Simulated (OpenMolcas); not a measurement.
**BOF (fluoro(oxo)borane), step by step**

We compute the energy (UHF/STO-3G), then a single-point energy (CASSCF(6,6)/STO-3G), then the energy (CASPT2(6,6)/STO-3G), then a single-point energy (SC-NEVPT2(6,6)/STO-3G) of BOF (fluoro(oxo)borane). 

The results are computed with OpenMolcas 26.06.

2 further runs of the same task are left out: 1 for a known fault of the program, 1 set aside as unsound or not needed.

## (1) The structure to begin with

BOF: 3 atoms, total charge 0, spin state singlet. SMILES: `O=BF`. The B2–F3 distance was set to 1.923 Å, away from the relaxed value.

Bond lengths: O1–B2 1.206 Å. A long bond or contact: B2–F3 1.923 Å.

## (2) The energy at UHF/STO-3G (run 1)

geom.xyz

```xyz
3

O      1.494945    -0.859297     0.729748
B      0.532145    -0.305797     0.259748
F     -1.003400     0.576800    -0.489800
```

step1.input

```
* BFO Hartree-Fock

&GATEWAY
 BasLib
 $CurrDir
 Coord
 geom.xyz
 Basis
 STO-3G
 Group
 NoSym

&SEWARD

&SCF
 UHF
 Scramble
 0.25
 PrOrbitals
 1 1
```

The basis set STO-3G is read from a file made from the Basis Set Exchange's data (not shown).

The run is started by

```console
$ export MOLCAS_MEM=1860
$ pymolcas step1.input > step1.log
```

What it wrote, cut to the lines that bear on the results:

```text
--- Start Module: gateway ---
[...]
--- Stop Module: gateway /rc=_RC_ALL_IS_WELL_ ---
--- Start Module: seward ---
[...]
      Basis functions           15
--- Stop Module: seward /rc=_RC_ALL_IS_WELL_ ---
--- Start Module: scf ---
[...]
       Convergence after  33 Iterations
[...]
::    Total SCF energy                               -196.1903974032
[...]
      Total spin, S                                     0.5013147678
[...]
      Total electronic charge=   22.000000
      Total            charge=   -0.000000
[...]
      Dipole Moment (debye):
      Origin of the operator (angstrom)=    0.2327   -0.1337    0.1136
                   X= -1.0886E+00               Y=  6.2588E-01               Z= -5.3142E-01           Total=  1.3635E+00
      Quadrupole Moment (debye*angstrom):
[...]
--- Stop Module: scf /rc=_RC_ALL_IS_WELL_ ---
[...]
```

It took 1.7 s on 1 thread of Arm Neoverse V2, shared host; peak memory 0.37 GiB.

## (3) The energy at CASSCF(6,6)/STO-3G (run 2)

geom.xyz is that of step 2.

step2.input

```
* BFO CASSCF

&GATEWAY
  BasLib=$CurrDir
  Coord=geom.xyz
  Basis=STO-3G
  Group=NoSym

&SEWARD

&RASSCF
  FileOrb=$CurrDir/step1.UnaOrb
  Spin=1
  Nactel=6 0 0
  Inactive=8
  Ras2=6
  OrbListing=Nothing
```

The basis set STO-3G is read from a file made from the Basis Set Exchange's data (not shown).

The run is started by

```console
$ export MOLCAS_MEM=1860
$ pymolcas step2.input > step2.log
```

What it wrote, cut to the lines that bear on the results:

```text
--- Start Module: gateway ---
[...]
--- Stop Module: gateway /rc=_RC_ALL_IS_WELL_ ---
--- Start Module: seward ---
[...]
      Basis functions           15
--- Stop Module: seward /rc=_RC_ALL_IS_WELL_ ---
--- Start Module: rasscf ---
[...]
      Number of active orbitals                  6
[...]
      Spin quantum number                      0.0
[...]
      Active orbitals                            6
[...]
      Number of CSFs                           175
[...]
      Number of root(s) required                 1
[...]
      Convergence after  9 iterations
[...]
      printout of CI-coefficients larger than  0.05 for root  1
      energy=    -196.317808
      conf/sym  111111     Coeff  Weight
             1  222000  -0.91095 0.82983
            11  220200   0.30561 0.09340
            18  2udud0   0.07558 0.00571
            26  u2du0d  -0.07558 0.00571
            31  202020   0.12147 0.01476
            39  ud20ud  -0.10777 0.01161
[...]
      Natural orbitals and occupation numbers for root  1
      sym 1:   1.928358   1.928358   1.785925   0.213761   0.071799   0.071799
      ************************************************************************************************************************
      *                                                    Final results                                                     *
[...]
::    RASSCF root number  1 Total energy:   -196.31780774
[...]
      Total electronic charge=   22.000000
      Total            charge=   -0.000000
[...]
      Dipole Moment (debye):
      Origin of the operator (angstrom)=    0.2327   -0.1337    0.1136
                   X= -5.5889E-01               Y=  3.2137E-01               Z= -2.7284E-01           Total=  7.0006E-01
      Quadrupole Moment (debye*angstrom):
[...]
--- Stop Module: rasscf /rc=_RC_ALL_IS_WELL_ ---
[...]
```

Run time: 1.5 s. Hardware: 1 thread of Arm Neoverse V2, shared host; peak memory 0.37 GiB.

## (4) The energy at CASPT2(6,6)/STO-3G (run 3)

geom.xyz is that of step 3.

step3.input

```
&GATEWAY
  BasLib = $CurrDir
  Coord = geom.xyz
  Basis = STO-3G
  Group = NoSym

&SEWARD

&RASSCF
  FileOrb = $CurrDir/step2.RasOrb
  Spin = 1
  Nactel = 6 0 0
  Inactive = 8
  Ras2 = 6
  OrbListing = Nothing

&CASPT2
  Imaginary = 0.1
  Frozen = 3
```

The basis set STO-3G is read from a file made from the Basis Set Exchange's data (not shown).

The run is started by

```console
$ export MOLCAS_MEM=1860
$ pymolcas step3.input > step3.log
```

What it wrote:

```text
--- Start Module: gateway ---

                                              &GATEWAY

                       available to each process: 1.9 GB of memory, 1 thread

 Basis Set     1 Label: O.STO-3G
 Basis set is read from library:.
 basistype.tbl is not found

 Basis Set     2 Label: B.STO-3G
 Basis set is read from library:.
 basistype.tbl is not found

 Basis Set     3 Label: F.STO-3G
 Basis set is read from library:.
 basistype.tbl is not found

++    Symmetry information:
      ---------------------

                    Character Table for C1

                             E
                    a        1  x, y, xy, Rz, z, xz, Ry, yz, Rx, I
--

++    Basis set information:
      ----------------------

      Basis set label: O.STO-3G.........

      Electronic valence basis set:
      ------------------
      Associated Effective Charge   8.000000 au
      Associated Actual Charge      8.000000 au
      Nuclear Model: Point charge

      Shell  nPrim  nBasis  Cartesian Spherical Contaminant
         s       6       2        X
         p       3       1        X

      Basis set label: B.STO-3G.........

      Electronic valence basis set:
      ------------------
      Associated Effective Charge   5.000000 au
      Associated Actual Charge      5.000000 au
      Nuclear Model: Point charge

      Shell  nPrim  nBasis  Cartesian Spherical Contaminant
         s       6       2        X
         p       3       1        X

      Basis set label: F.STO-3G.........

      Electronic valence basis set:
      ------------------
      Associated Effective Charge   9.000000 au
      Associated Actual Charge      9.000000 au
      Nuclear Model: Point charge

      Shell  nPrim  nBasis  Cartesian Spherical Contaminant
         s       6       2        X
         p       3       1        X
--

++    Molecular structure info:
      -------------------------

                    ************************************************
                    **** Cartesian Coordinates / bohr, angstrom ****
                    ************************************************

     Center  Label                x              y              z                     x              y              z
        1      O1               2.825037      -1.623836       1.379024              1.494945      -0.859297       0.729748
        2      B2               1.005608      -0.577873       0.490853              0.532145      -0.305797       0.259748
        3      F3              -1.896151       1.089994      -0.925588             -1.003400       0.576800      -0.489800

                    ***************************************
                    *    InterNuclear Distances / bohr    *
                    ***************************************

               1 O1            2 B2            3 F3
    1 O1       0.000000
    2 B2       2.278861        0.000000
    3 F3       5.913182        3.634321        0.000000

                    *******************************************
                    *    InterNuclear Distances / angstrom    *
                    *******************************************

               1 O1            2 B2            3 F3
    1 O1       0.000000
    2 B2       1.205921        0.000000
    3 F3       3.129121        1.923200        0.000000
--

            Nuclear Potential Energy             42.11076848 au

--- Stop Module: gateway /rc=_RC_ALL_IS_WELL_ ---

--- Start Module: seward ---

                                              &SEWARD

                       available to each process: 1.9 GB of memory, 1 thread

               SEWARD will generate:
                  Multipole Moment integrals up to order  2
                  Kinetic Energy integrals
                  Nuclear Attraction integrals (point charge)
                  One-Electron Hamiltonian integrals
                  Velocity integrals
                  Orbital angular momentum around (  0.4398  -0.2527   0.2147 )
                  Velocity quadrupole around (  0.4398  -0.2527   0.2147 )
                  Two-Electron Repulsion integrals

                   Integrals are discarded if absolute value <: 1.00E-14
                   Integral cutoff threshold is set to       <: 1.00E-16

            Nuclear Potential Energy             42.11076848 au

      Basis set specifications :
      Symmetry species         a
      Basis functions           15

--- Stop Module: seward /rc=_RC_ALL_IS_WELL_ ---

--- Start Module: rasscf ---

                                              &RASSCF

                       available to each process: 1.9 GB of memory, 1 thread

      Header of the ONEINT file:
      --------------------------

      OrdInt status: non-squared

      Cartesian coordinates in angstrom:
      -----------------------------------------------------
      No.  Label        X            Y            Z
      -----------------------------------------------------
       1   O1         1.49494500  -0.85929700   0.72974800
       2   B2         0.53214500  -0.30579700   0.25974800
       3   F3        -1.00340000   0.57680000  -0.48980000
      -----------------------------------------------------
      Nuclear repulsion energy =   42.11076848

++    Wave function specifications:
      -----------------------------

      Number of closed shell electrons          16
      Number of electrons in active shells       6
      Max number of holes in RAS1 space          0
      Max nr of electrons in RAS3 space          0
      Number of inactive orbitals                8
      Number of active orbitals                  6
      Number of secondary orbitals               1
      Spin quantum number                      0.0
      State symmetry                             1
--

++    Orbital specifications:
      -----------------------

      Symmetry species                           1
                                                 a
      Frozen orbitals                            0
      Inactive orbitals                          8
      Active orbitals                            6
      RAS1 orbitals                              0
      RAS2 orbitals                              6
      RAS3 orbitals                              0
      Secondary orbitals                         1
      Deleted orbitals                           0
      Number of basis functions                 15
--

++    CI expansion specifications:
      ----------------------------

      Number of CSFs                           175
      Number of spin combinations              210
      Number of determinants                   400
      Number of root(s) required                 1
      Root chosen for geometry opt.              1
      CI root used                               1

      highest root included in the CI            1
      max. size of the explicit Hamiltonian    175
--

++    Optimization specifications:
      ----------------------------

      RASSCF algorithm: Conventional
      Maximum number of macro iterations       200
      Maximum number of SX iterations          100
      Threshold for RASSCF energy            1.000E-08
      Threshold for max MO rotation          1.000E-01
      Threshold for max BLB element          1.000E-04
      Level shift parameter                  5.000E-01
      Make Quasi-Newton update
--

      The MO-coefficients are taken from the file:
      step2.RasOrb
      Title: RASSCF average (pseudo-natural) orbitals

      Total molecular charge    0.00

      ************************************************************************************************************************
      *                                            Wave function control section                                             *
      ************************************************************************************************************************

                                         RASSCF iterations: Energy and convergence statistics
                                         ----------------------------------------------------

          iter iter root      energy       change     param      element    value   shift minimum  type update hh:mm:ss
 Nr of preliminary CI iterations:   1
        1   1    3    1  -196.31780774    0.00E+00  -1.23E-05    6  15 1 -2.06E-05   0.00   0.00    SX    NO    0:00:00
        2   1    3    1  -196.31780774   -3.99E-10  -1.02E-05    7  12 1  4.68E-06   0.00   0.00    SX    NO    0:00:00
        3   1    3    1  -196.31780774   -1.20E-10  -8.47E-06    7  12 1  3.92E-06   0.00   0.00    SX    NO    0:00:00
        4   1    3    1  -196.31780774   -7.76E-11  -7.07E-06    7  12 1  3.27E-06   0.00   0.00    SX    NO    0:00:00
      Convergence after  4 iterations
        5   1    3    1  -196.31780774   -4.90E-11  -7.07E-06    7  12 1  2.73E-06   0.00   0.00    SX    NO    0:00:00

      ************************************************************************************************************************
                                                      Wave function printout:
                       occupation of active orbitals, and spin coupling of open shells (u,d: Spin up or down)
      ************************************************************************************************************************

      Note: transformation to natural orbitals
      has been made, which may change the order of the CSFs.

      printout of CI-coefficients larger than  0.05 for root  1
      energy=    -196.317808
      conf/sym  111111     Coeff  Weight
             1  222000  -0.91095 0.82983
            11  220200   0.30561 0.09340
            18  2udud0   0.07554 0.00571
            26  u2du0d  -0.07554 0.00571
            31  202020   0.12136 0.01473
            39  ud20ud  -0.10754 0.01157
            46  022002   0.12136 0.01473
            55  uu20dd  -0.10608 0.01125

      Natural orbitals and occupation numbers for root  1
      sym 1:   1.928357   1.928357   1.785924   0.213762   0.071800   0.071800

      ************************************************************************************************************************
      *                                                    Final results                                                     *
      ************************************************************************************************************************

++    Final optimization conditions:
      ------------------------------

      Average CI energy                            -196.31780774
      RASSCF energy for state  1                   -196.31780774
      Super-CI energy                                -0.00000000
      RASSCF energy change                           -0.00000000
      Max change in MO coefficients               6.184E-06
      Max non-diagonal density matrix element    -7.070E-06
      Maximum BLB matrix element                  2.734E-06
      (orbital pair   7,  12 in symmetry   1)
      Norm of electronic gradient            3.307E-06
--

      Final state energy(ies):
      ------------------------

::    RASSCF root number  1 Total energy:   -196.31780774
      Von Neumann Entropy (Root   1) =  0.93675

      Mulliken population analysis for root number:  1
      -----------------------------------------------

++    Molecular charges:
      ------------------

      Mulliken charges per centre
      ---------------------------

                O1      B2      F3
      Total    8.1994  4.7723  9.0283

      N-E     -0.1994  0.2277 -0.0283

      Total electronic charge=   22.000000

      Total            charge=   -0.000000
--

      Expectation values of various properties for root number:  1
      -----------------------------------------------------------

++    Molecular properties:
      ---------------------

      Charge (e):
                      =   -0.0000
      Dipole Moment (debye):
      Origin of the operator (angstrom)=    0.2327   -0.1337    0.1136
                   X= -5.5891E-01               Y=  3.2136E-01               Z= -2.7285E-01           Total=  7.0007E-01
      Quadrupole Moment (debye*angstrom):
      Origin of the operator (angstrom)=    0.2327   -0.1337    0.1136
                  XX= -1.4782E+01              XY=  1.2966E+00              XZ= -1.1011E+00              YY= -1.3271E+01
                  YZ=  6.3295E-01              ZZ= -1.3064E+01
      In traceless form (debye*angstrom)
                  XX= -1.6142E+00              XY=  1.9450E+00              XZ= -1.6516E+00              YY=  6.5119E-01
                  YZ=  9.4943E-01              ZZ=  9.6300E-01
--

      Average orbitals are written to the RASORB file
      Natural orbitals for root   1 are written to the RASORB.1 file
      Spin density orbitals for root   1 are written to the SPDORB.1 file

--- Stop Module: rasscf /rc=_RC_ALL_IS_WELL_ ---

--- Start Module: caspt2 ---

                                              &CASPT2

                       available to each process: 1.9 GB of memory, 1 thread

 ###############################################################################
 ###    WARNING: User changed nr of frozen orbitals.                         ###
 ###############################################################################

++    Wave function specifications:
      -----------------------------

      Number of closed shell electrons          10
      Number of electrons in active shells       6
      Max number of holes in RAS1 space          0
      Max number of electrons in RAS3 space      0
      Number of inactive orbitals                5
      Number of active orbitals                  6
      Number of secondary orbitals               1
      Spin quantum number                      0.0
      State symmetry                             1
      Number of CSFs                           175
      Number of CASSCF root(s) available         1
      CASPT2 state passed to geometry opt.       1
      A file JOBMIX will be created
      This is a CASSCF or RASSCF reference function
--

++    Orbital specifications:
      -----------------------

      Symmetry species                           1
                                                 a
      Frozen orbitals                            3
      Inactive orbitals                          5
      Active orbitals                            6
      Secondary orbitals                         1
      Deleted orbitals                           0
      Number of basis functions                 15
--

++    CASPT2 specifications:
      ----------------------

      Type of calculation                        SS-CASPT2
      Fock operator                              state-specific
      IPEA shift                                 0.25
      Real shift                                 0.00
      Imaginary shift                            0.10
      The input orbitals will be transformed to quasi-canonical
--

--------------------------------------------------------------------------------
 Estimated memory requirements:
  POLY3 :                   262414
  RHS:                      275884
  SIGMA :                   254320
  PRPCTL:                        0
 Available workspace:    232487074

++ CASPT2 computation for group   1

********************************************************************************
 Multi-State initialization phase begins for group   1
--------------------------------------------------------------------------------
********************************************************************************
 Compute H0 matrices for state    1
--------------------------------------------------------------------------------
--------------------------------------------------------------------------------
 H0 matrices have been computed.

********************************************************************************
  CASPT2 EQUATION SOLUTION
--------------------------------------------------------------------------------
 Invalid disk address                    -8
 I/O error in DaFile_checkarg
 Unit =                    45

--- Stop Module: caspt2 /rc=-6 ---

.########################.
.# Non-zero return code #.
.########################.

    Timing: Wall=1.24 User=1.00 System=0.24
```

Wall time 1.4 s (1 thread of Arm Neoverse V2, shared host); peak memory 0.37 GiB.

The program stopped with an error.

(Continued in part 2 of 2.)
